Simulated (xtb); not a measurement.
Intended: H$_{2}$O, charge -1, doublet, at the geometry of the source list (a state made from the parent by changing its charge; the spin is typed, not shown lowest), GFN2-xTB (xtb).

Input for xtb:
```
$ xtb mol.xyz --gfn 2 --chrg -1 --uhf 1 --json

# file mol.xyz
3
O     0.00700000    0.37900000   -0.00000000
H    -0.77590000   -0.17530000   -0.00000000
H     0.76890000   -0.20370000    0.00000000
```

The log (banner, timings and long lists left out):

```
########################################################################
[ERROR] Program stopped due to fatal error
-2- reading geometry input 'mol.xyz' failed
-1- Error: Atom number missmatch in xyz file
 --> mol.xyz:1:1
  |
1 | 3
  | ^ found 2 atoms in input
  |
########################################################################
```

Diagnose this run.

The XYZ file lacks its comment line. The program stops before any SCF cycle: `-1- Error: Atom number missmatch in xyz file`. Mend: add the second line.
```diff
 3
+
```
The mended run converges to -4.82554 Eh.
